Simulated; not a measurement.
Species: CH$_{2}$BO (charge 0, doublet). SMILES: [BH2-]C#[O+]
Geometry from a B3LYP-D3(BJ)/def2-TZVP optimisation:
```xyz
5

B     -0.2250    -0.0101    -1.3469
H     -0.3344     1.0404    -1.8868
H     -0.2945    -1.0685    -1.8777
C      0.0170     0.0008     0.1019
O      0.2065     0.0092     1.2360
```
Charge 0, spin multiplicity 2.

Wanted: enthalpy of formation at 298 K, in kcal/mol. Terms: frozen cores in correlated levels; no dispersion term unless named; UHF or UKS for open shells; non-relativistic; spin-orbit terms left out. Basis-set limits of correlation are two-point, X^-3; Hartree-Fock from the larger set. [CCSD(T)-MP2]/basis is that difference in the basis named. Ab initio and DFT rows: single points at B3LYP-D3(BJ) geometries, with unscaled harmonic terms from B3LYP/6-31G* at its own minima, enthalpies of formation by atomisation with measured atoms.

```
species       coefficient  E at HF/3-21G, Eh  E at PBE0/def2-TZVPD, Eh  H(298 K) - E, kcal/mol
------------  -----------  --------------------------  ---------------------------------  ----------------------
[BH2-]C#[O+]           +1                  -137.76228                         -139.22716                   19.99
B atom                 -1                   -24.38976                          -24.61833                       -
C atom                 -1                   -37.48107                          -37.80543                       -
H atom                 -2                    -0.49620                           -0.50104                       -
O atom                 -1                   -74.39366                          -75.01925                       -
```

The atoms take no thermal term, since their enthalpies of formation at 0 K are used: the result is the sum of coefficient times E, plus the molecule's thermal term, plus number times (enthalpy of formation minus H(298) - H(0)) over the atoms. Measured values of the atoms (G2/97 table in ASE), kcal/mol:

| atom | number | enthalpy of formation of the gas at 0 K | H(298) - H(0) of the element's standard state |
|---|---|---|---|
| B | 1 | 136.20 | 0.29 |
| C | 1 | 169.98 | 0.25 |
| H | 2 | 51.63 | 1.01 |
| O | 1 | 58.99 | 1.04 |

Coupled cluster is a level with limits of its own, used here on species with T1 under 0.025 (0.045 for open shells) and stable references: RI-MP2/CBS(aug-cc-pVTZ,aug-cc-pVQZ)+[CCSD(T)-MP2]/aug-cc-pVTZ. Value to compare with, RI-MP2/CBS(aug-cc-pVTZ,aug-cc-pVQZ)+[CCSD(T)-MP2]/aug-cc-pVTZ: 3.6 kcal/mol. 1 Eh = 627.5095 kcal/mol.

### Question
Work the quantity out at each level, and compare with RI-MP2/CBS(aug-cc-pVTZ,aug-cc-pVQZ)+[CCSD(T)-MP2]/aug-cc-pVTZ.

### Answer

- HF/3-21G: the sum of coefficient times E is -0.50539 Eh, or -317.14 kcal/mol; the thermal terms add 19.99; the atoms' measured terms add 464.83. Result: 167.7 kcal/mol. Its difference against RI-MP2/CBS(aug-cc-pVTZ,aug-cc-pVQZ)+[CCSD(T)-MP2]/aug-cc-pVTZ is 164.1 kcal/mol.
- PBE0/def2-TZVPD: the sum of coefficient times E is -0.78207 Eh, or -490.76 kcal/mol; the thermal terms add 19.99; the atoms' measured terms add 464.83. Result: -5.9 kcal/mol. Its difference against RI-MP2/CBS(aug-cc-pVTZ,aug-cc-pVQZ)+[CCSD(T)-MP2]/aug-cc-pVTZ is -9.5 kcal/mol.
